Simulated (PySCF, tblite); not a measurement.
# C₂H₄F₄, a complex of two parts: infrared bands, NMR shifts, interaction energy, spin-spin couplings and electronic excitations, part 4 of 4

tblite 0.8.0 and PySCF 2.14.0. Atoms count from 0, parts from 1. Earlier steps stand in the parts before.

### 10 Interaction energy: minimum 2 of the search, PBE0-D3(BJ)/def2-TZVP

Job settings and geometry (Å):

```
{"job": {"kind": "inter", "xc": "PBE0", "basis": "def2-TZVP", "disp": "d3bj"}, "charge": 0, "multiplicity": 1, "parts": [{"atoms": "0-4", "charge": 0, "multiplicity": 1}, {"atoms": "5-9", "charge": 0, "multiplicity": 1}]}
F     -0.786863    -0.602273    -0.945240
C     -0.055847     0.077323    -0.066207
F      1.105011    -0.554099     0.080126
F      0.189509     1.282071    -0.573514
H     -0.581980     0.157714     0.897934
C     -2.879943    -2.352547     2.027644
F     -2.097589    -1.229950     2.034506
H     -2.225527    -3.215500     1.907739
H     -3.575117    -2.269442     1.192720
H     -3.412348    -2.396735     2.977213
```

Level: PBE0-D3(BJ)/def2-TZVP interaction energy, counterpoise and uncorrected, gas phase.

Standard output:

```text
part 1, own basis, geometry of the cluster
coarse grid: 4968 points
cycle   1  E = -337.9497517804  dE =  6.148e-01  |g| = 8.293e-01  |ddm| = 1.685e+00
cycle   2  E = -337.8384603448  dE =  1.113e-01  |g| = 1.229e+00  |ddm| = 8.207e-01
cycle   3  E = -338.0571905172  dE = -2.187e-01  |g| = 2.558e-02  |ddm| = 4.706e-01
cycle   4  E = -338.0572659472  dE = -7.543e-05  |g| = 1.251e-02  |ddm| = 1.989e-02
cycle   5  E = -338.0572887358  dE = -2.279e-05  |g| = 1.894e-03  |ddm| = 8.163e-03
cycle   6  E = -338.0572894374  dE = -7.016e-07  |g| = 2.264e-04  |ddm| = 1.438e-03
final grid: 51392 points
cycle   7  E = -338.0656782200  dE = -5.298e-05  |g| = 3.562e-03  |ddm| = 2.293e-02
cycle   8  E = -338.0656775358  dE =  6.842e-07  |g| = 4.263e-03  |ddm| = 3.594e-03
cycle   9  E = -338.0656805055  dE = -2.970e-06  |g| = 5.167e-04  |ddm| = 1.852e-03
cycle  10  E = -338.0656805385  dE = -3.304e-08  |g| = 1.585e-04  |ddm| = 3.363e-04
cycle  11  E = -338.0656805422  dE = -3.720e-09  |g| = 1.690e-05  |ddm| = 8.961e-05
cycle  12  E = -338.0656805423  dE = -2.308e-11  |g| = 8.360e-06  |ddm| = 1.082e-05
converged SCF energy = -338.0656805423

part 2, own basis, geometry of the cluster
coarse grid: 4032 points
cycle   1  E = -139.6242982620  dE =  2.381e-02  |g| = 4.178e-01  |ddm| = 1.355e+00
cycle   2  E = -139.5982131248  dE =  2.609e-02  |g| = 6.121e-01  |ddm| = 5.377e-01
cycle   3  E = -139.6516787493  dE = -5.347e-02  |g| = 3.129e-02  |ddm| = 3.042e-01
cycle   4  E = -139.6518243934  dE = -1.456e-04  |g| = 1.201e-02  |ddm| = 2.071e-02
cycle   5  E = -139.6518552146  dE = -3.082e-05  |g| = 3.250e-03  |ddm| = 8.109e-03
cycle   6  E = -139.6518573282  dE = -2.114e-06  |g| = 1.887e-04  |ddm| = 2.033e-03
final grid: 38928 points
cycle   7  E = -139.6535169122  dE = -2.872e-05  |g| = 5.079e-03  |ddm| = 1.885e-02
cycle   8  E = -139.6535155009  dE =  1.411e-06  |g| = 5.891e-03  |ddm| = 5.305e-03
cycle   9  E = -139.6535223835  dE = -6.883e-06  |g| = 7.955e-04  |ddm| = 2.835e-03
cycle  10  E = -139.6535224702  dE = -8.673e-08  |g| = 1.763e-04  |ddm| = 4.794e-04
cycle  11  E = -139.6535224749  dE = -4.620e-09  |g| = 1.542e-05  |ddm| = 8.539e-05
cycle  12  E = -139.6535224749  dE = -3.004e-11  |g| = 1.353e-06  |ddm| = 9.140e-06
converged SCF energy = -139.6535224749

part 1, own basis, relaxed alone: E = -338.0656785200 (as before)

part 2, own basis, relaxed alone: E = -139.6535007929 (as before)

cluster
final grid: 90320 points
cycle   1  E = -477.7226392612  dE = -1.288e-03  |g| = 9.790e-03  |ddm| = 2.267e-01
cycle   2  E = -477.7226440676  dE = -4.806e-06  |g| = 1.117e-02  |ddm| = 1.744e-02
cycle   3  E = -477.7226624635  dE = -1.840e-05  |g| = 1.665e-03  |ddm| = 4.909e-03
cycle   4  E = -477.7226628046  dE = -3.412e-07  |g| = 5.071e-04  |ddm| = 1.064e-03
cycle   5  E = -477.7226628418  dE = -3.717e-08  |g| = 2.076e-04  |ddm| = 4.173e-04
cycle   6  E = -477.7226628486  dE = -6.811e-09  |g| = 4.640e-05  |ddm| = 1.213e-04
cycle   7  E = -477.7226628489  dE = -3.291e-10  |g| = 9.773e-06  |ddm| = 2.336e-05
converged SCF energy = -477.7226628489

part 1 in the basis of the cluster
final grid: 90320 points
cycle   1  E = -338.0658165861  dE = -1.365e-04  |g| = 1.066e-03  |ddm| = 8.064e-02
cycle   2  E = -338.0658170057  dE = -4.196e-07  |g| = 8.552e-04  |ddm| = 3.700e-03
cycle   3  E = -338.0658170920  dE = -8.623e-08  |g| = 3.338e-04  |ddm| = 5.256e-04
cycle   4  E = -338.0658171069  dE = -1.494e-08  |g| = 6.795e-05  |ddm| = 1.689e-04
cycle   5  E = -338.0658171076  dE = -7.217e-10  |g| = 9.244e-06  |ddm| = 3.814e-05
converged SCF energy = -338.0658171076

part 2 in the basis of the cluster
final grid: 90320 points
cycle   1  E = -139.6539280534  dE = -4.056e-04  |g| = 3.251e-03  |ddm| = 1.717e-01
cycle   2  E = -139.6539304543  dE = -2.401e-06  |g| = 3.396e-03  |ddm| = 1.058e-02
cycle   3  E = -139.6539320257  dE = -1.571e-06  |g| = 6.945e-04  |ddm| = 1.923e-03
cycle   4  E = -139.6539320922  dE = -6.649e-08  |g| = 1.998e-04  |ddm| = 5.451e-04
cycle   5  E = -139.6539321011  dE = -8.936e-09  |g| = 1.533e-05  |ddm| = 1.198e-04
cycle   6  E = -139.6539321012  dE = -5.031e-11  |g| = 2.283e-06  |ddm| = 1.138e-05
converged SCF energy = -139.6539321012

Interaction energy (kcal/mol)
  counterpoise       -2.302
  uncorrected        -2.645
  dispersion part    -0.474
  deformation        -0.015
  binding            -2.317

Decomposition of the uncorrected value (kcal/mol)
  electrostatic      -2.406
  Pauli               1.058
  orbital            -0.823
  dispersion         -0.474

Charge of each part in the cluster: -0.005 0.005
```

Wall time 54 s (1 thread of Intel Xeon at 2.50GHz, shared host); peak memory 0.69 GiB.

Counterpoise interaction energy: -2.30 kcal/mol.

### 11 Interaction energy: minimum 3 of the search, PBE0-D3(BJ)/def2-TZVP

Job settings and geometry (Å):

```
{"job": {"kind": "inter", "xc": "PBE0", "basis": "def2-TZVP", "disp": "d3bj"}, "charge": 0, "multiplicity": 1, "parts": [{"atoms": "0-4", "charge": 0, "multiplicity": 1}, {"atoms": "5-9", "charge": 0, "multiplicity": 1}]}
F      0.083750     0.038178    -0.912131
C     -0.338195    -0.097295     0.338778
F      0.655912    -0.602558     1.062044
F     -0.624635     1.109463     0.814896
H     -1.223980    -0.753983     0.382817
C      2.529416     2.193848     1.533143
F      3.197200     3.087317     2.319761
H      3.203594     1.874797     0.737566
H      1.652651     2.696588     1.123648
H      2.239366     1.347238     2.156074
```

Method: PBE0-D3(BJ)/def2-TZVP interaction energy, counterpoise and uncorrected, gas phase.

Standard output:

```text
part 1, own basis, geometry of the cluster
coarse grid: 4968 points
cycle   1  E = -337.9500851599  dE =  6.206e-01  |g| = 8.279e-01  |ddm| = 1.687e+00
cycle   2  E = -337.8404582886  dE =  1.096e-01  |g| = 1.223e+00  |ddm| = 8.176e-01
cycle   3  E = -338.0569640394  dE = -2.165e-01  |g| = 2.557e-02  |ddm| = 4.684e-01
cycle   4  E = -338.0570391619  dE = -7.512e-05  |g| = 1.250e-02  |ddm| = 1.986e-02
cycle   5  E = -338.0570619057  dE = -2.274e-05  |g| = 1.970e-03  |ddm| = 8.172e-03
cycle   6  E = -338.0570626227  dE = -7.170e-07  |g| = 4.781e-04  |ddm| = 1.472e-03
final grid: 51392 points
cycle   7  E = -338.0656470892  dE = -5.359e-05  |g| = 3.632e-03  |ddm| = 2.298e-02
cycle   8  E = -338.0656462421  dE =  8.471e-07  |g| = 4.440e-03  |ddm| = 3.595e-03
cycle   9  E = -338.0656493911  dE = -3.149e-06  |g| = 4.970e-04  |ddm| = 1.903e-03
cycle  10  E = -338.0656494220  dE = -3.091e-08  |g| = 1.615e-04  |ddm| = 3.362e-04
cycle  11  E = -338.0656494260  dE = -3.928e-09  |g| = 3.386e-05  |ddm| = 9.324e-05
cycle  12  E = -338.0656494261  dE = -1.123e-10  |g| = 1.702e-05  |ddm| = 2.017e-05
converged SCF energy = -338.0656494261

part 2, own basis, geometry of the cluster
coarse grid: 4032 points
cycle   1  E = -139.6250912926  dE =  2.698e-02  |g| = 4.169e-01  |ddm| = 1.357e+00
cycle   2  E = -139.5995274798  dE =  2.556e-02  |g| = 6.085e-01  |ddm| = 5.354e-01
cycle   3  E = -139.6522944897  dE = -5.277e-02  |g| = 3.117e-02  |ddm| = 3.025e-01
cycle   4  E = -139.6524386869  dE = -1.442e-04  |g| = 1.187e-02  |ddm| = 2.049e-02
cycle   5  E = -139.6524687370  dE = -3.005e-05  |g| = 3.255e-03  |ddm| = 8.046e-03
cycle   6  E = -139.6524708631  dE = -2.126e-06  |g| = 1.878e-04  |ddm| = 2.036e-03
final grid: 38928 points
cycle   7  E = -139.6534771764  dE = -2.765e-05  |g| = 4.940e-03  |ddm| = 1.826e-02
cycle   8  E = -139.6534760464  dE =  1.130e-06  |g| = 5.614e-03  |ddm| = 5.229e-03
cycle   9  E = -139.6534824512  dE = -6.405e-06  |g| = 7.527e-04  |ddm| = 2.760e-03
cycle  10  E = -139.6534825276  dE = -7.639e-08  |g| = 1.774e-04  |ddm| = 4.522e-04
cycle  11  E = -139.6534825321  dE = -4.532e-09  |g| = 1.507e-05  |ddm| = 8.345e-05
cycle  12  E = -139.6534825321  dE = -2.728e-11  |g| = 1.378e-06  |ddm| = 8.379e-06
converged SCF energy = -139.6534825321

part 1, own basis, relaxed alone: E = -338.0656785200 (as before)

part 2, own basis, relaxed alone: E = -139.6535007929 (as before)

cluster
final grid: 90320 points
cycle   1  E = -477.7198954781  dE = -6.362e-04  |g| = 5.257e-03  |ddm| = 1.854e-01
cycle   2  E = -477.7198996316  dE = -4.153e-06  |g| = 3.927e-03  |ddm| = 1.009e-02
cycle   3  E = -477.7199014308  dE = -1.799e-06  |g| = 1.451e-03  |ddm| = 2.069e-03
cycle   4  E = -477.7199017291  dE = -2.982e-07  |g| = 1.743e-04  |ddm| = 7.114e-04
cycle   5  E = -477.7199017336  dE = -4.509e-09  |g| = 6.101e-05  |ddm| = 1.582e-04
cycle   6  E = -477.7199017341  dE = -5.233e-10  |g| = 1.140e-05  |ddm| = 3.024e-05
converged SCF energy = -477.7199017341

part 1 in the basis of the cluster
final grid: 90320 points
cycle   1  E = -338.0659669543  dE = -3.184e-04  |g| = 2.094e-03  |ddm| = 1.549e-01
cycle   2  E = -338.0659688879  dE = -1.934e-06  |g| = 1.384e-03  |ddm| = 8.386e-03
cycle   3  E = -338.0659690930  dE = -2.051e-07  |g| = 6.710e-04  |ddm| = 8.997e-04
cycle   4  E = -338.0659691520  dE = -5.896e-08  |g| = 1.587e-04  |ddm| = 3.759e-04
cycle   5  E = -338.0659691560  dE = -4.057e-09  |g| = 1.886e-05  |ddm| = 9.044e-05
cycle   6  E = -338.0659691561  dE = -4.331e-11  |g| = 7.097e-06  |ddm| = 1.050e-05
converged SCF energy = -338.0659691561

part 2 in the basis of the cluster
final grid: 90320 points
cycle   1  E = -139.6535674134  dE = -8.653e-05  |g| = 8.418e-04  |ddm| = 6.471e-02
cycle   2  E = -139.6535676611  dE = -2.477e-07  |g| = 7.785e-04  |ddm| = 3.220e-03
cycle   3  E = -139.6535677434  dE = -8.226e-08  |g| = 2.342e-04  |ddm| = 4.543e-04
cycle   4  E = -139.6535677507  dE = -7.387e-09  |g| = 4.157e-05  |ddm| = 1.477e-04
cycle   5  E = -139.6535677511  dE = -3.822e-10  |g| = 8.643e-06  |ddm| = 2.934e-05
converged SCF energy = -139.6535677511

Interaction energy (kcal/mol)
  counterpoise       -0.861
  uncorrected        -1.117
  dispersion part    -0.632
  deformation         0.030
  binding            -0.832

Decomposition of the uncorrected value (kcal/mol)
  electrostatic      -0.692
  Pauli               0.611
  orbital            -0.403
  dispersion         -0.632

Charge of each part in the cluster: 0.002 -0.002
```

Run time: 52 s. Hardware: 1 thread of Intel Xeon at 2.50GHz, shared host; peak memory 0.69 GiB.

In short: -0.86 kcal/mol with counterpoise, basis-set superposition error 0.26.

### 12 Run by run: NMR shifts

Shifts (ppm) of some atoms, chosen among heavy atoms and hydrogens apart, with basis size and wall time:

```
               run     C1    H4    H9      F3      F0      F2      F6  functions     time
     PBE0/pcSseg-1  125.1  6.68  4.71   -95.6   -96.7   -97.2  -302.1        122     42 s
B97-D/aug-pcSseg-1  127.2  7.38  4.80  -107.5  -108.0  -107.5  -311.3        192  1.8 min
```

### 13 Side by side

Energies in kcal/mol, with wall time:

| run | counterpoise | BSSE | electrostatic | Pauli | orbital | dispersion | time |
| --- | --- | --- | --- | --- | --- | --- | --- |
| PBE0-D3(BJ)/def2-TZVP | -2.52 | 0.47 | -2.90 | 1.73 | -0.99 | -0.84 | 1.8 min |
| minimum 2 of the search, PBE0-D3(BJ)/def2-TZVP | -2.30 | 0.34 | -2.41 | 1.06 | -0.82 | -0.47 | 54 s |
| minimum 3 of the search, PBE0-D3(BJ)/def2-TZVP | -0.86 | 0.26 | -0.69 | 0.61 | -0.40 | -0.63 | 52 s |

### 14 Summary of results

This closing draws on all 4 parts.

| quantity | value |
| --- | --- |
| binding energy (GFN2-xTB) | -3.46 kcal/mol |
| strongest single infrared mode (GFN2-xTB) | 1088 cm⁻¹ |
| 13C shifts against TMS (PBE0/pcSseg-1) | 125.1, 73.6 ppm |
| 1H shifts against TMS (PBE0/pcSseg-1) | 6.68, 4.71, 4.68, 4.66 ppm |
| 19F shifts against CFCl3 (PBE0/pcSseg-1) | -95.6, -96.7, -97.2, -302.1 ppm |
| largest proton shift on binding | H9, +0.10 ppm |
| interaction energy, counterpoise (PBE0-D3(BJ)/def2-TZVP) | -2.52 kcal/mol |
| superposition error | 0.47 kcal/mol |
| binding energy (with deformation) | -2.52 kcal/mol |
| ΔG of binding, 298 K, 1 atm (xTB thermal terms) | +6.1 kcal/mol |
| largest coupling of the table (B3LYP/pcJ-1) | 1J(F,C) F0–C1, -348.0 Hz |
| lowest singlet (B97-2/pcseg-1) | 10.08 eV (123 nm), f = 0.036 |
| brightest single state of those computed | state 4, 10.59 eV, f = 0.071 |
| lowest triplet | 9.73 eV |
| range of the shift of F3 | -107.5 to -95.6 ppm |
| range of the interaction energy over the runs of this table | -2.52 to -0.86 kcal/mol |
| runs | 10, of which 0 failed and 1 ended on unsound input |

In words: At its xTB geometry the search ends with the contact C1···F6 (inside the van der Waals sum, 2.98 Å); 4 starts can't prove it the lowest minimum. No mode is imaginary at GFN2-xTB; the softest lies at 30 cm⁻¹. On binding (GIAO PBE0/pcSseg-1 NMR shielding, non-relativistic, gas phase), H9 moves most among the protons, 0.10 ppm downfield. Of the attraction, electrostatic 61 %, orbital 21 %, dispersion 18 %; Pauli repulsion takes back 1.73 kcal/mol. The terms sum to the uncorrected energy, so the orbital term holds the superposition error. The superposition error is 19 % of the corrected value, which is itself small. With harmonic xTB thermal terms the free energy of binding in the gas phase is about +6.1 kcal/mol; soft modes make that rough. The geometry is that of tight binding, not a minimum at this level, so the binding values are rough. Density functionals describe couplings to fluorine poorly, F–F couplings above all, so those rows are rough. The basis of B97-2/pcseg-1 has no diffuse functions, so Rydberg states are missing and the high states are unreliable. The interaction energy runs from -2.52 (PBE0-D3(BJ)/def2-TZVP) to -0.86 kcal/mol (minimum 3 of the search, PBE0-D3(BJ)/def2-TZVP).
